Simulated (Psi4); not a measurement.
CH4S, charge -1, doublet, at the geometry of the source list (a state made from the parent by changing its charge; the spin is typed, not shown lowest) (a gas-phase anion, which may not be bound at this level). Base run: HF/3-21G in Psi4 1.11.

Geometry (Å):
```xyz
6

C     -0.5039    -0.0136     0.0114
S      1.1252     0.7893    -0.1018
H     -0.5958    -0.5258     0.9638
H     -1.2395     0.7814    -0.0541
H     -0.6311    -0.7050    -0.8155
H      1.8452    -0.3263    -0.0038
```
Charge -1, spin multiplicity 2.
Orbitals are unrestricted.
All else is at Psi4's defaults (density fitting, Cartesian functions).
Base energy -435.34878 Eh.

Each row names what was changed in the base input (with any setting that the change needs).

```tsv
change	ΔE vs base (mEh)	SCF cycles	basis functions	outcome
base	0.000	14	30	converged
puream = true	-0.016	14	30	converged
cholesky_tolerance = 1e-3 (with scf_type cd)	2.364	13	30	converged
damping_percentage = 20	-	-	30	not converged
scf_initial_accelerator = ediis	0.000	14	30	converged
e_convergence = 1e-10	0.000	17	30	converged
df_basis_scf = cc-pvqz-jkfit	-0.026	14	30	converged
guess = huckel	0.000	15	30	converged
cholesky_tolerance = 1e-6 (with scf_type cd)	-0.082	14	30	converged
scf_type = cd	0.612	14	30	converged
guess = modhuckel	0.000	15	30	converged
scf_type = dfdirj+link	-0.216	14	30	converged
e_convergence = 1e-4	0.000	14	30	converged
```

Open shells are given as the SCF converged; they aren't shown to be the lowest states, and a large step between rows can be another state.

A gas-phase anion may not be bound at this level; its values then depend on the basis.
